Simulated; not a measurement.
# C2H7Al: molecular dynamics, part 2 of 2

Aim: follow the molecule's vibrations and see whether its bonds hold. The start is relaxed first. Runs: 100 steps of 0.25 fs under a Nosé-Hoover thermostat at 1500 K; 100 steps of 0.5 fs at constant energy, with velocities drawn for 300 K; 100 steps of 1 fs under a Nosé-Hoover thermostat at 3000 K.

RKS PBE0-D4/def2-SVP. Earlier steps stand in the parts before.

### Step 9. The log goes on: dynamics from the last frame of an earlier run

The log, continued (excerpt; [...] marks lines left out):

```text
md step    50: t =    25.00 fs  T =   322.3 K  F+E_penalty+E_count = -8773.89536498 eV  E_kin = 0.333308 eV  conserved = -8773.56205717 eV  (23 SCF iters)
[...]
md step    62: t =    31.00 fs  T =   590.2 K  F+E_penalty+E_count = -8774.17280555 eV  E_kin = 0.610287 eV  conserved = -8773.56251897 eV  (24 SCF iters)
[...]
md step    74: t =    37.00 fs  T =   886.0 K  F+E_penalty+E_count = -8774.47863107 eV  E_kin = 0.916146 eV  conserved = -8773.56248506 eV  (23 SCF iters)
[...]
md step    86: t =    43.00 fs  T =   685.9 K  F+E_penalty+E_count = -8774.27161348 eV  E_kin = 0.709246 eV  conserved = -8773.56236726 eV  (23 SCF iters)
[...]
md step    98: t =    49.00 fs  T =   526.2 K  F+E_penalty+E_count = -8774.10657245 eV  E_kin = 0.544149 eV  conserved = -8773.56242385 eV  (23 SCF iters)
[...]
Atom 0 at    -0.214267    -0.070294    -0.079447 Å, force    -0.882912     0.264030    -0.504014 eV/Å
Atom 1 at     0.059180     0.252965     1.751528 Å, force     2.567808    -1.435152     1.850239 eV/Å
Atom 2 at    -0.793267    -0.088581     2.291128 Å, force    -1.330991    -1.120344     0.010058 eV/Å
Atom 3 at     0.824055    -0.628105     1.876547 Å, force    -0.996558     0.720677    -0.091320 eV/Å
Atom 4 at     0.490181     1.383383     2.733815 Å, force    -0.104801    -0.732084     0.133494 eV/Å
Atom 5 at    -0.187542     1.251044     3.644481 Å, force     0.947650     0.728182    -0.948437 eV/Å
Atom 6 at     1.575904     1.412604     3.108239 Å, force    -1.374656     0.108360    -0.928050 eV/Å
Atom 7 at     0.171377     2.183887     2.069657 Å, force     0.419885     1.509639     1.038215 eV/Å
Atom 8 at     0.764948     0.277952    -1.202394 Å, force     0.756690     0.143892    -0.628770 eV/Å
Atom 9 at    -1.590939    -0.735675    -0.521848 Å, force    -0.002116    -0.187201     0.068585 eV/Å
Dipole moment:     0.072816    -0.025444     0.226432 e Å
```

Run time: 2.4 min. Hardware: 1 thread of Intel Xeon 6975P-C (Granite Rapids), shared host; peak memory 0.17 GiB.

### Step 10. Frames and traces

The trajectory, every 4 steps (energies from step 0):

```tsv
time (fs)	T (K)	potential energy change (meV/atom)	total energy change (meV/atom)
0.0	300	0.0	0.00
2.0	415	-12.0	-0.09
4.0	674	-38.9	-0.24
6.0	765	-48.3	-0.19
8.0	769	-48.6	-0.12
10.0	815	-53.5	-0.16
12.0	833	-55.3	-0.17
14.0	782	-50.0	-0.16
16.0	661	-37.5	-0.14
18.0	529	-23.8	-0.09
20.0	484	-19.2	-0.12
22.0	466	-17.4	-0.18
24.0	370	-7.4	-0.13
26.0	305	-0.6	-0.08
28.0	368	-7.1	-0.11
30.0	505	-21.3	-0.12
32.0	676	-39.1	-0.16
34.0	800	-51.8	-0.17
36.0	855	-57.5	-0.12
38.0	920	-64.3	-0.17
40.0	923	-64.6	-0.22
42.0	778	-49.6	-0.16
44.0	609	-32.1	-0.11
46.0	523	-23.2	-0.12
48.0	508	-21.6	-0.11
50.0	556	-26.6	-0.14
```

time (fs), T (K) and a bar:
```
      0.0        300 
      2.0        415 #####
      4.5        716 ####################
      6.5        765 ######################
      8.5        778 ######################
     11.0        832 #########################
     13.0        816 ########################
     15.0        729 ####################
     17.5        557 ############
     19.5        487 #########
     21.5        477 ########
     24.0        370 ###
     26.0        305 
     28.5        397 #####
     30.5        547 ############
     32.5        715 ###################
     35.0        830 #########################
     37.0        886 ############################
     39.0        939 ##############################
     41.5        824 #########################
     43.5        645 ################
     45.5        537 ###########
     48.0        508 ##########
     50.0        556 ############
```

### Step 11. Positions and forces

Positions (Å) and forces (eV/Å):

```xyz
10
time_fs=6.0 T=765 dE=-0.4829
Al   -0.213   -0.037   -0.136   -0.122    0.107    0.196
C     0.114    0.234    1.840   -1.848   -0.554   -0.660
H    -0.793   -0.179    2.318   -0.305   -0.335   -0.706
H     0.768   -0.565    1.991    1.764   -2.135    0.262
C     0.469    1.337    2.762    0.162    2.942   -0.280
H    -0.310    1.446    3.561    0.686    0.052   -0.352
H     1.489    1.369    3.235   -0.694   -0.288   -0.473
H     0.375    2.235    2.085    0.334    0.089    1.286
H     0.623    0.269   -1.527   -0.142    0.057    0.759
H    -1.532   -0.935   -0.353    0.165    0.064   -0.032
10
time_fs=12.5 T=827 dE=-0.5462
Al   -0.226   -0.044   -0.159    1.126    0.425    0.326
C     0.091    0.176    1.799    1.803    0.467    1.696
H    -0.808   -0.293    2.206   -0.609    0.046    0.012
H     0.851   -0.623    2.119   -0.562    0.621   -0.774
C     0.469    1.435    2.784   -0.409   -0.605   -1.005
H    -0.266    1.423    3.652    0.659    0.337   -0.958
H     1.496    1.283    3.258   -1.028    0.390   -0.789
H     0.411    2.425    2.192    0.185   -1.231    1.187
H     0.625    0.208   -1.536   -0.125    0.171    0.624
H    -1.480   -0.885   -0.308   -1.039   -0.621   -0.320
10
time_fs=19.0 T=495 dE=-0.2024
Al   -0.226   -0.047   -0.175    0.134   -0.279    1.255
C     0.107    0.137    1.807    0.578    0.570    1.318
H    -0.875   -0.389    2.086    0.956    1.008    0.175
H     0.901   -0.649    2.161   -1.119    1.176   -0.817
C     0.457    1.510    2.775   -0.686   -4.213   -1.188
H    -0.156    1.439    3.645   -1.151    0.138    0.782
H     1.400    1.238    3.190    1.418    0.187    0.168
H     0.469    2.509    2.426   -0.149    1.150   -1.143
H     0.616    0.172   -1.470    0.341    0.331   -0.275
H    -1.543   -0.902   -0.302   -0.322   -0.067   -0.276
10
time_fs=25.0 T=322 dE=-0.0240
Al   -0.223   -0.052   -0.174   -0.710   -0.669    1.518
C     0.135    0.128    1.848   -2.279    3.539   -1.586
H    -0.850   -0.374    2.001    0.232    0.576    0.789
H     0.855   -0.571    2.120    1.795   -1.645    0.614
C     0.428    1.477    2.737    0.441   -0.581    0.921
H    -0.154    1.471    3.689   -0.191   -0.248   -0.516
H     1.429    1.227    3.130    0.136    0.395   -0.061
H     0.504    2.633    2.541   -0.508   -2.206   -1.056
H     0.643    0.175   -1.433    0.408    0.300   -0.511
H    -1.642   -0.928   -0.329    0.676    0.540   -0.112
10
time_fs=31.0 T=590 dE=-0.3014
Al   -0.228   -0.065   -0.156   -0.176   -0.126    0.543
C     0.125    0.196    1.853    1.407   -0.211   -1.629
H    -0.813   -0.300    2.004   -1.116   -0.260    1.044
H     0.924   -0.598    2.111   -1.077    0.884   -0.438
C     0.412    1.422    2.723    1.521    0.950    2.296
H    -0.183    1.473    3.688    0.354   -0.576   -0.806
H     1.482    1.256    3.068   -0.945    0.244    0.004
H     0.484    2.551    2.530   -0.621   -1.420   -1.308
H     0.711    0.211   -1.443   -0.166    0.028    0.270
H    -1.671   -0.899   -0.369    0.817    0.486    0.023
10
time_fs=37.5 T=904 dE=-0.6255
Al   -0.235   -0.079   -0.127    0.879    0.859   -0.075
C     0.134    0.266    1.810   -1.083   -2.712   -0.068
H    -0.859   -0.227    2.123    1.048    0.409   -0.149
H     0.902   -0.553    2.059   -0.877    0.466   -0.478
C     0.437    1.378    2.767    0.213   -0.099   -1.140
H    -0.190    1.409    3.622   -0.626   -0.273    1.297
H     1.464    1.314    3.016    1.399   -0.141    0.949
H     0.386    2.341    2.347   -0.432    1.810   -0.980
H     0.764    0.253   -1.423   -0.454   -0.190    0.680
H    -1.609   -0.812   -0.412   -0.068   -0.130   -0.035
10
time_fs=44.0 T=609 dE=-0.3210
Al   -0.229   -0.082   -0.100    0.911    1.161   -0.409
C     0.110    0.264    1.762   -1.559    0.299    1.190
H    -0.809   -0.122    2.232   -0.263   -0.574   -0.463
H     0.804   -0.492    1.957    1.562   -2.334    0.273
C     0.472    1.350    2.780   -0.491    2.454   -2.133
H    -0.238    1.310    3.662    1.011    0.291   -0.714
H     1.559    1.362    3.063   -0.893    0.064   -0.046
H     0.245    2.274    2.089    0.599   -0.647    2.261
H     0.764    0.273   -1.320   -0.021   -0.122    0.217
H    -1.556   -0.741   -0.460   -0.856   -0.591   -0.177
10
time_fs=50.0 T=556 dE=-0.2657
Al   -0.214   -0.070   -0.079   -0.883    0.264   -0.504
C     0.059    0.253    1.752    2.568   -1.435    1.850
H    -0.793   -0.089    2.291   -1.331   -1.120    0.010
H     0.824   -0.628    1.877   -0.997    0.721   -0.091
C     0.490    1.383    2.734   -0.105   -0.732    0.134
H    -0.188    1.251    3.644    0.948    0.728   -0.948
H     1.576    1.413    3.108   -1.375    0.108   -0.928
H     0.171    2.184    2.070    0.420    1.510    1.038
H     0.765    0.278   -1.202    0.757    0.144   -0.629
H    -1.591   -0.736   -0.522   -0.002   -0.187    0.069
```

On run 2: The temperature starts at 300 K and averages 640 K in the second half, where it ranges from 305 to 939 K; the start was no minimum (force components up to 5.3 eV/Å), and the potential energy that it sheds (35 meV/atom) turns into motion, which in so few atoms is no thermal temperature. The total energy strays from its start by at most 0.25 meV/atom, 0.4 % of the mean kinetic energy, which is good for a step of 0.5 fs. No bond forms or breaks.

### Step 12. Run 3

100 steps of 1 fs under a Nosé-Hoover thermostat at 3000 K, starting from the last frame of an earlier run, with new velocities.

input.yaml

```yaml
crystal:
  periodic: [false, false, false]
  atoms:
    - { symbol: Al, position_ang: [-0.214267, -0.070294, -0.079447] }
    - { symbol: C, position_ang: [0.05918, 0.252965, 1.751528] }
    - { symbol: H, position_ang: [-0.793267, -0.088581, 2.291128] }
    - { symbol: H, position_ang: [0.824055, -0.628105, 1.876547] }
    - { symbol: C, position_ang: [0.490181, 1.383383, 2.733815] }
    - { symbol: H, position_ang: [-0.187542, 1.251044, 3.644481] }
    - { symbol: H, position_ang: [1.575904, 1.412604, 3.108239] }
    - { symbol: H, position_ang: [0.171377, 2.183887, 2.069657] }
    - { symbol: H, position_ang: [0.764948, 0.277952, -1.202394] }
    - { symbol: H, position_ang: [-1.590939, -0.735675, -0.521848] }
basis:
  gaussian: { orbitals: def2-SVP }
hamiltonian:
  xc: pbe0
  dispersion: d4
md:
  timestep: 1.0
  n_steps: 100
  ensemble: nvt_nose_hoover
  temperature: 3000.0
  initial_velocities: maxwell_boltzmann
  seed: 705983
  nose_hoover: { tau: 3.0, chain_length: 1 }
```

Started as:

```console
> dft run input.yaml --threads 1 --pin off --max-ram 2048MiB --backend cpu --events-out ev --progress --plain --runs-dir out
```

The log of the run (excerpt; [...] marks lines left out):

```text
Warning: RAYON_NUM_THREADS=1 ignored (pool sized by the plan → 1); use --threads N
[...]
[... 1 set-up line as earlier in the session ...]
[...]
885 factors; integrals over basis functions are off by at most 3.7e-4 eV
[...]
mean field -8774.01743845 eV, -322.4391936204 hartree, gradient 6.3e-5 eV, S^2 0.000000; 0 other end points of the search recorded, 0 dependent functions left out
[...]
reference -8774.01746803 eV, -322.4391947076 hartree; 16, 16 occupied and 65, 65 virtual orbitals, 885 factors
md step     0: t =     0.00 fs  T =  3000.0 K  F+E_penalty+E_count = -8774.13713574 eV  E_kin = 3.102240 eV  conserved = -8771.03489576 eV  (21 SCF iters)
[...]
md step    12: t =    12.00 fs  T =  3490.4 K  F+E_penalty+E_count = -8770.60795942 eV  E_kin = 3.609316 eV  conserved = -8770.96250651 eV  (30 SCF iters, 7 dispersion substeps)
[...]
md step    24: t =    24.00 fs  T =  2245.7 K  F+E_penalty+E_count = -8772.79941927 eV  E_kin = 2.322210 eV  conserved = -8770.96629118 eV  (24 SCF iters, 7 dispersion substeps)
[...]
md step    36: t =    36.00 fs  T =  3039.0 K  F+E_penalty+E_count = -8772.61422290 eV  E_kin = 3.142569 eV  conserved = -8770.96963262 eV  (23 SCF iters, 7 dispersion substeps)
[...]
md step    48: t =    48.00 fs  T =  3720.6 K  F+E_penalty+E_count = -8773.23736352 eV  E_kin = 3.847380 eV  conserved = -8770.97169251 eV  (23 SCF iters, 7 dispersion substeps)
md step    49: t =    49.00 fs  T =  3007.3 K  F+E_penalty+E_count = -8773.41087695 eV  E_kin = 3.109768 eV  conserved = -8770.98225535 eV  (24 SCF iters, 7 dispersion substeps)
```

### Step 13. More of the same log: dynamics from the last frame of an earlier run

The log, continued (excerpt; [...] marks lines left out):

```text
md step    50: t =    50.00 fs  T =  2270.6 K  F+E_penalty+E_count = -8773.35561785 eV  E_kin = 2.348025 eV  conserved = -8770.98450558 eV  (24 SCF iters, 7 dispersion substeps)
[...]
md step    62: t =    62.00 fs  T =  3522.0 K  F+E_penalty+E_count = -8773.10271948 eV  E_kin = 3.642041 eV  conserved = -8770.95735448 eV  (26 SCF iters, 7 dispersion substeps)
[...]
md step    74: t =    74.00 fs  T =  4562.9 K  F+E_penalty+E_count = -8771.77364727 eV  E_kin = 4.718392 eV  conserved = -8770.91749644 eV  (27 SCF iters, 7 dispersion substeps)
[...]
md step    86: t =    86.00 fs  T =  3002.6 K  F+E_penalty+E_count = -8771.60360678 eV  E_kin = 3.104894 eV  conserved = -8770.94001674 eV  (24 SCF iters, 7 dispersion substeps)
[...]
Atom 0 at    -0.099283     0.033275    -0.030523 Å, force    -2.992518     3.132747     1.193901 eV/Å
Atom 1 at    -0.584360     0.398583     1.935807 Å, force     1.288991    -1.065796     2.347122 eV/Å
Atom 2 at    -1.507881     1.005020     2.144020 Å, force     0.695985    -0.400881     0.366694 eV/Å
Atom 3 at    -0.446242    -0.612501     2.662886 Å, force    -1.512486     2.140111    -2.140094 eV/Å
Atom 4 at     0.847996     0.993244     2.404293 Å, force    -1.270754     0.673731    -1.757856 eV/Å
Atom 5 at     1.125730     1.196430     3.469735 Å, force    -0.679732    -0.478731    -0.321890 eV/Å
Atom 6 at     1.370874     0.051324     2.041517 Å, force     1.134457     1.619438     0.339711 eV/Å
Atom 7 at     1.027275     2.030397     1.884102 Å, force     0.396544    -1.900060     0.411495 eV/Å
Atom 8 at     0.519182    -1.207999     0.466432 Å, force     1.515670    -2.011909    -0.907022 eV/Å
Atom 9 at    -0.997624     1.351810    -0.981786 Å, force     1.423844    -1.708650     0.467938 eV/Å
Dipole moment:     0.169611    -0.073901    -0.293729 e Å
```

Run time: 2.3 min. Hardware: 1 thread of Intel Xeon 6975P-C (Granite Rapids), shared host; peak memory 0.16 GiB.

### Step 14. What the atoms did

One step in 8; energies are changes from step 0:

```tsv
time (fs)	T (K)	potential energy change (meV/atom)	conserved energy change (meV/atom)
0.0	3000	0.0	0.00
8.0	4717	231.9	4.40
16.0	2182	354.8	10.10
24.0	2246	133.8	6.86
32.0	3377	96.6	5.95
40.0	2234	268.4	11.06
48.0	3721	90.0	6.32
56.0	2171	156.1	8.33
64.0	1785	67.8	6.22
72.0	4296	86.8	8.16
80.0	2179	309.2	11.53
88.0	3623	209.9	8.55
96.0	2793	165.4	5.72
100.0	3212	175.8	6.70
```

time (fs), T (K) and a bar:
```
      0.0       3000 #############
      4.0       1831 ####
      9.0       4959 ##############################
     13.0       2652 ###########
     17.0       2821 ############
     22.0       2619 ##########
     26.0       2633 ##########
     30.0       3225 ###############
     35.0       2759 ###########
     39.0       2518 #########
     43.0       3529 ##################
     48.0       3721 ###################
     52.0       1390 
     57.0       3352 ################
     61.0       4984 ##############################
     65.0       1437 
     70.0       2462 #########
     74.0       4563 ##########################
     78.0       2854 ############
     83.0       2914 #############
     87.0       3268 ################
     91.0       2839 ############
     96.0       2793 ############
    100.0       3212 ###############
```

### Step 15. Snapshots as a file

Extended XYZ, with forces in eV/Å:

```xyz
10
time_fs=12.0 T=3490 dE=3.5292
Al   -0.245   -0.082   -0.132    3.176    1.572    1.393
C     0.043    0.214    1.886   -0.890   -1.645   -4.964
H    -1.025    0.014    1.584   -0.679    0.728    2.113
H     0.375   -0.901    1.900    0.252    1.852    1.169
C     0.525    1.427    2.618    0.775   -0.581    6.906
H    -0.114    1.276    3.591    0.745    0.562   -0.837
H     1.517    1.133    3.199   -1.379    0.465   -1.595
H     0.554    2.607    2.792   -0.330   -2.071   -2.624
H     1.185    1.261   -0.612   -1.848   -1.438   -0.656
H    -1.124   -1.472   -0.006    0.178    0.555   -0.905
10
time_fs=25.0 T=2481 dE=0.9409
Al   -0.193   -0.054   -0.117    0.981   -1.425    1.381
C    -0.068    0.170    1.794   -0.464    1.317    4.633
H    -1.125    0.359    1.966   -1.671    0.311   -0.617
H    -0.053   -0.471    2.717    0.260   -1.535   -1.652
C     0.543    1.388    2.740    2.814   -1.078   -6.402
H     0.111    1.703    3.667   -0.726    0.232    0.513
H     1.537    0.870    2.821   -0.319    1.129    0.947
H     0.755    2.133    1.856   -0.400   -0.027    2.485
H     0.124    1.222   -0.898   -0.157    0.598   -0.780
H    -0.273   -1.642   -0.420   -0.318    0.478   -0.508
10
time_fs=38.0 T=3084 dE=1.5944
Al   -0.102   -0.055   -0.059   -1.462    1.411   -2.045
C    -0.308    0.232    2.034   -0.337    1.456   -4.649
H    -1.340    0.737    1.903    1.272   -1.136    0.624
H    -0.319   -0.831    2.024    0.142   -1.297    1.833
C     0.673    1.265    2.536   -2.122    1.633    0.711
H     0.068    1.613    3.344   -0.406    0.832    1.550
H     1.608    1.300    3.023    1.924   -1.784    0.314
H     0.721    2.230    2.006   -0.196   -0.344   -1.030
H    -0.862    1.031   -1.332    0.670   -0.346    1.629
H     0.081   -1.153   -1.270    0.514   -0.426    1.063
10
time_fs=50.0 T=2271 dE=0.7815
Al   -0.046   -0.008   -0.054   -3.068   -0.495    0.970
C    -0.477    0.236    1.986    0.008    2.043   -0.686
H    -1.637    0.566    2.125    2.817   -0.334   -0.556
H    -0.405   -0.711    2.497    0.237   -0.649    0.649
C     0.691    1.255    2.465   -0.308   -3.204    0.455
H     0.544    1.799    3.402   -0.275    0.102    0.226
H     1.594    0.551    2.628   -0.961    1.239   -0.248
H     0.939    1.960    1.690    0.266    0.758   -0.521
H    -1.865    0.343   -0.296    1.866   -0.230   -0.971
H     1.091   -0.776   -1.034   -0.582    0.770    0.682
10
time_fs=62.0 T=3522 dE=1.0344
Al   -0.128    0.007    0.024    3.253    0.321    2.126
C    -0.393    0.246    1.924   -5.215    2.718   -0.846
H    -1.534    0.908    1.895    2.724   -1.619    0.027
H    -0.495   -0.284    2.803   -1.216   -2.781    1.599
C     0.664    1.121    2.358    4.596    1.528    0.503
H     0.825    1.771    3.283   -1.264   -1.134   -0.348
H     1.562    0.435    2.317   -0.228    0.613    0.560
H     0.991    1.801    1.600    0.234    1.122   -1.011
H    -1.152   -0.212   -0.976   -1.613   -0.352   -1.789
H     1.563    0.382   -0.009   -1.273   -0.416   -0.820
10
time_fs=75.0 T=4180 dE=2.8052
Al   -0.142    0.005    0.085   -0.329    0.384    0.295
C    -0.553    0.235    1.963   -1.159    3.007   -3.087
H    -1.464    1.233    1.834    2.522   -3.245    0.663
H    -1.019   -0.726    2.277    0.635    0.754    1.251
C     0.942    1.138    2.284   -7.168   -1.115    3.884
H     0.220    1.369    3.245    3.426    0.188   -1.124
H     1.805    0.509    2.442    0.590    0.173   -0.151
H     0.768    2.001    1.651    1.123    0.003   -0.431
H    -0.410   -0.552   -1.279   -1.126   -1.645   -1.142
H     0.853    0.969   -0.462    1.485    1.496   -0.158
10
time_fs=88.0 T=3623 dE=2.0988
Al   -0.133    0.035    0.057    0.643   -0.589   -2.805
C    -0.725    0.260    1.823    0.765    0.720    5.973
H    -1.425    1.089    2.350    1.405   -1.705   -1.774
H    -0.900   -0.718    2.585    0.765    2.424   -2.181
C     0.968    1.098    2.404    0.108    0.908   -0.794
H     1.030    1.400    3.541   -0.825   -0.381   -2.203
H     1.982    0.642    2.243   -0.941   -1.160    0.110
H     1.221    1.989    1.671   -1.385   -0.895    1.629
H     0.287   -1.707   -0.714   -0.455    2.111    1.029
H     0.030    1.471   -0.989   -0.081   -1.432    1.016
10
time_fs=100.0 T=3212 dE=1.7584
Al   -0.099    0.033   -0.030   -2.993    3.133    1.194
C    -0.584    0.399    1.936    1.289   -1.066    2.347
H    -1.508    1.005    2.144    0.696   -0.401    0.367
H    -0.446   -0.613    2.663   -1.512    2.140   -2.140
C     0.848    0.993    2.404   -1.271    0.674   -1.758
H     1.126    1.196    3.470   -0.680   -0.479   -0.322
H     1.371    0.051    2.042    1.135    1.619    0.340
H     1.027    2.030    1.884    0.397   -1.900    0.411
H     0.519   -1.208    0.466    1.516   -2.012   -0.907
H    -0.998    1.352   -0.982    1.424   -1.709    0.468
```

Reading of run 3. Against a set 3000 K the second half averages 2920 K with a spread of 1183 K. A thermostat time of 3 fs is as short as the fastest vibrations or shorter, so the thermostat can drive swings of its own. The conserved energy strays from its start by at most 17.88 meV/atom, 5.8 % of the mean kinetic energy, which is poor: the step of 1 fs is too long for the fastest motion. The bonds all hold.

### Step 16. Results

The summary covers parts 1 to 2.

| quantity | value |
| --- | --- |
| relaxation of the start | 21 moves, 0.201 eV lower |
| run 1: length | 100 steps of 0.25 fs |
| run 1: temperature, first and last step | 1500 and 793 K |
| run 1: temperature, second half | mean 1058 K, from 745 to 1291 K |
| run 1: potential energy, second half | +77 meV/atom from this run's first step |
| run 1: largest change of the conserved energy | 0.22 meV/atom |
| run 1: bonds formed or broken | 0 |
| run 2: length | 100 steps of 0.5 fs |
| run 2: temperature, first and last step | 300 and 556 K |
| run 2: temperature, second half | mean 640 K, from 305 to 939 K |
| run 2: potential energy, second half | -35 meV/atom from this run's first step |
| run 2: largest change of the total energy | 0.25 meV/atom |
| run 2: bonds formed or broken | 0 |
| run 3: length | 100 steps of 1 fs |
| run 3: temperature, first and last step | 3000 and 3212 K |
| run 3: temperature, second half | mean 2920 K, from 1057 to 6294 K |
| run 3: potential energy, second half | +167 meV/atom from this run's first step |
| run 3: largest change of the conserved energy | 17.88 meV/atom |
| run 3: bonds formed or broken | 0 |

In words: Mean temperatures of the second halves: 1058 K, 640 K, 2920 K. No bond formed or broke in any run. Averages from a run of 100 fs with 10 atoms are rough. The nuclei move classically, without zero-point motion, which matters most for hydrogen.
